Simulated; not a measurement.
# C2HF2NS: geometry optimisation

Aim: relax C2HF2NS at this level.

The runs use an electronic-structure code; RHF/def2-SVP.

### 1 The system as given

SMILES `FC1(F)N=CS1`, 7 atoms, charge 0, spin multiplicity 1.

Atoms are counted from 1 here; the program's logs count them from 0.

Bond lengths: F1–C2 1.334 Å, C2–F3 1.334 Å, C2–N4 1.446 Å, C2–S6 1.951 Å, N4–C5 1.297 Å, C5–S6 1.768 Å, C5–H7 1.104 Å. Angles: F1–C2–F3 108.9°, F1–C2–N4 114.0°, F1–C2–S6 113.3°, F3–C2–N4 114.0°, F3–C2–S6 113.3°, N4–C2–S6 92.8°, C2–N4–C5 94.5°, N4–C5–S6 107.3°, N4–C5–H7 126.1°, S6–C5–H7 126.6°, C2–S6–C5 65.5°.

As a file:

```mol
C2HF2NS
  3D, bonds by distance, orders not assigned

  7  7  0  0  0  0  0  0  0  0999 V2000
    1.3101   -0.8400    1.1785 F   0  0
    0.2054   -0.6897    0.4451 C   0  0
   -0.4991   -1.8222    0.4879 F   0  0
    0.4510   -0.2005   -0.8937 N   0  0
   -0.2123    0.9009   -0.7223 C   0  0
   -0.8360    0.8865    0.9321 S   0  0
   -0.3578    1.6969   -1.4735 H   0  0
  1  2  8  0
  2  3  8  0
  2  4  8  0
  2  6  8  0
  4  5  8  0
  5  6  8  0
  5  7  8  0
M  END
```

### 2 Relaxation

input.yaml reads:

```yaml
crystal:
  periodic: [false, false, false]
  atoms:
    - { symbol: F, position_ang: [1.310128, -0.84004, 1.178506] }
    - { symbol: C, position_ang: [0.205424, -0.689659, 0.445118] }
    - { symbol: F, position_ang: [-0.499139, -1.822172, 0.487913] }
    - { symbol: "N", position_ang: [0.450957, -0.200487, -0.89365] }
    - { symbol: C, position_ang: [-0.212333, 0.900924, -0.72226] }
    - { symbol: S, position_ang: [-0.835987, 0.886541, 0.932142] }
    - { symbol: H, position_ang: [-0.357752, 1.696893, -1.47347] }
basis:
  gaussian: { orbitals: def2-SVP }
hamiltonian:
  xc: hf
output:
  forces: true
relax:
  f_tol: 0.003
  max_steps: 120
```

Launch:

```console
> dft run input.yaml --threads 1 --pin off --max-ram 2560MiB --backend cpu --events-out ev --progress --plain --runs-dir out
```

Log (excerpt; [...] marks lines left out):

```text
Warning: RAYON_NUM_THREADS=1 ignored (pool sized by the plan → 1); use --threads N
[...]
Functional definition: HF
[...]
1009 factors; integrals over basis functions are off by at most 2.2e-4 eV
[...]
mean field -19774.93144809 eV, -726.7153267874 hartree, gradient 2.8e-5 eV, S^2 0.000000; 0 other end points of the search recorded, 0 dependent functions left out
[...]
reference -19774.93144809 eV, -726.7153267874 hartree; 27, 27 occupied and 66, 66 virtual orbitals, 1009 factors
relax step   1: F+E_penalty+E_count = -19774.93144809 eV  Δ(F+E_penalty+E_count) = +0.000e0 eV  max|allowed force component| = 2.233e0 eV/Å  Δτ_max = 0.0000 Å  (40 SCF iters, accepted)
[...]
relax step   7: F+E_penalty+E_count = -19775.14068106 eV  Δ(F+E_penalty+E_count) = -1.393e-6 eV  max|allowed force component| = 3.782e-3 eV/Å  Δτ_max = 0.0005 Å  (29 SCF iters, accepted)
[...]
relax step   8: F+E_penalty+E_count = -19775.14068187 eV  Δ(F+E_penalty+E_count) = -8.080e-7 eV  max|allowed force component| = 1.261e-3 eV/Å  Δτ_max = 0.0003 Å  (24 SCF iters, accepted)
1009 factors; integrals over basis functions are off by at most 2.1e-4 eV
[...]
mean field -19775.14068187 eV, -726.7230159870 hartree, gradient 5.8e-5 eV, S^2 0.000000; 1 other end points of the search recorded, 0 dependent functions left out
[...]
reference -19775.14068187 eV, -726.7230159870 hartree; 27, 27 occupied and 66, 66 virtual orbitals, 1009 factors
Total energy: -19775.14068187 eV, -726.7230159870 hartree
Atom 0 at     1.282306    -0.836125     1.156518 Å, force     0.000087    -0.000363     0.000120 eV/Å
Atom 1 at     0.189208    -0.669291     0.458643 Å, force     0.000944     0.000117     0.000067 eV/Å
Atom 2 at    -0.479611    -1.792579     0.483976 Å, force     0.000066     0.000642    -0.000082 eV/Å
Atom 3 at     0.426908    -0.176761    -0.864383 Å, force    -0.001261    -0.000122     0.000198 eV/Å
Atom 4 at    -0.207409     0.899667    -0.733570 Å, force     0.001159    -0.000359     0.000273 eV/Å
Atom 5 at    -0.806811     0.832696     0.932341 Å, force    -0.000708    -0.000286    -0.000295 eV/Å
Atom 6 at    -0.343295     1.674392    -1.479226 Å, force    -0.000287     0.000372    -0.000282 eV/Å
Dipole moment:    -0.242080     0.519454    -0.104600 e Å
```

It took 18 s on 1 thread of Arm Neoverse V1, shared host; peak memory 0.18 GiB.

Step by step:

| step | energy from step 1 (eV) | largest force component (eV/Å) |
| --- | --- | --- |
| 1 | 0.0000 | 2.2325 |
| 2 | -0.1866 | 0.5406 |
| 3 | -0.2083 | 0.1255 |
| 4 | -0.2091 | 0.0505 |
| 5 | -0.2092 | 0.0120 |
| 6 | -0.2092 | 0.0091 |
| 7 | -0.2092 | 0.0038 |
| 8 | -0.2092 | 0.0013 |

Bonds that changed most:

| bond | before (Å) | after (Å) | change (Å) |
| --- | --- | --- | --- |
| C2–S6 | 1.951 | 1.863 | -0.087 |
| N4–C5 | 1.297 | 1.256 | -0.041 |
| F1–C2 | 1.334 | 1.308 | -0.027 |
| C2–F3 | 1.334 | 1.308 | -0.027 |
| C5–H7 | 1.104 | 1.084 | -0.020 |
| C2–N4 | 1.446 | 1.432 | -0.015 |
| C5–S6 | 1.768 | 1.772 | +0.004 |

### 3 Summary of results

| quantity | value |
| --- | --- |
| energy gained | 0.2092 eV |
| root mean square move | 0.038 Å |
| dipole moment | 2.80 D |

**Reading.** Bond lengths: F1–C2 1.308 Å, C2–F3 1.308 Å, C2–N4 1.432 Å, C2–S6 1.863 Å, N4–C5 1.256 Å, C5–S6 1.772 Å, C5–H7 1.084 Å. Angles: F1–C2–F3 107.9°, F1–C2–N4 113.5°, F1–C2–S6 114.5°, F3–C2–N4 113.5°, F3–C2–S6 114.5°, N4–C2–S6 92.7°, C2–N4–C5 96.6°, N4–C5–S6 103.7°, N4–C5–H7 127.2°, S6–C5–H7 129.2°, C2–S6–C5 67.1°. No frequencies were computed here.
